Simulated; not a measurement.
Start from `C=CSC=O` and change one atom or group to get `C=CSCC`.

PBE0-D4/def2-TZVP geometries, multiplicity 1. Each molecule was computed in one conformer, which needn't be the lowest.

| property | `C=CSC=O` |
| --- | --- |
| HOMO energy (ωB97M-V/def2-TZVPP) / eV | -9.17 |
| HOMO energy (PBE/def2-TZVPP) / eV | -6.09 |
| HOMO energy (PBE0/def2-TZVPP) / eV | -7.12 |
| HOMO–LUMO gap (PBE0/def2-TZVPP) / eV | 5.88 |
| size of the dipole moment (ωB97M-V/def2-TZVPP) / D | 1.56 |
| size of the dipole moment (B3LYP/def2-TZVPP) / D | 1.63 |

Problem. What does the change do to each property? (An estimate is asked.)

Solution. The program gave:
| property | `C=CSCC` | shift |
| --- | --- | --- |
| HOMO energy (ωB97M-V/def2-TZVPP) / eV | -8.28 | 0.89 |
| HOMO energy (PBE/def2-TZVPP) / eV | -5.12 | 0.97 |
| HOMO energy (PBE0/def2-TZVPP) / eV | -6.17 | 0.95 |
| HOMO–LUMO gap (PBE0/def2-TZVPP) / eV | 6.33 | 0.45 |
| size of the dipole moment (ωB97M-V/def2-TZVPP) / D | 1.17 | -0.39 |
| size of the dipole moment (B3LYP/def2-TZVPP) / D | 1.18 | -0.45 |

With PBE0 the HOMO rises by 0.95 eV and the LUMO rises by 1.40 eV, so the gap widens by about 0.45 eV. PBE moves the HOMO by 0.97 eV and ωB97M-V by 0.89 eV. Dipoles are sizes alone; their direction can turn.

B3LYP here is the variant with VWN-RPA as its local correlation; programs differ in this.

Positive LUMOs are unbound, so they and the gaps depend on the basis.

Wall-clock times of runs on species here (9 to 13 atoms): PBE0-D4/def2-TZVPP single point (2 runs), 4.4 to 6.5 s each on 2 threads, plus one NVIDIA H100 GPU for one of the runs; PBE0-D4/def2-TZVP vibrational analysis, 3.2 min on 2 threads. They ran on AMD EPYC 7R13 or Arm Neoverse V1. The hosts and some GPUs were shared, so the times are rough. The program was a development build.
